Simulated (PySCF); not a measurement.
C4H6, SMILES `C(C=C)=C` (charge 0, multiplicity 1)

Level of theory: PBE-D3(BJ)/def2-TZVP // B3LYP-D3(BJ)/def2-TZVP run with PySCF 2.14.0.

```
Item                            Result
-------------  -----------------------
HOMO                          -5.84 eV
dipole moment                   0.00 D
LUMO                          -1.82 eV
HOMO–LUMO gap                  4.02 eV
total energy              -155.8352 Ha
cost           roughly 40 core-seconds
```

```xyz
10

C      1.7502    -0.3960    -0.4916
C      0.6560    -0.1118     0.2164
C     -0.6560     0.1117    -0.3633
C     -1.7502     0.3960     0.3448
H      2.7093    -0.5552    -0.0178
H      1.7164    -0.4777    -1.5719
H      0.7235    -0.0368     1.2984
H     -0.7235     0.0368    -1.4452
H     -1.7164     0.4778     1.4251
H     -2.7093     0.5553    -0.1291
```
Charge 0, spin multiplicity 1.
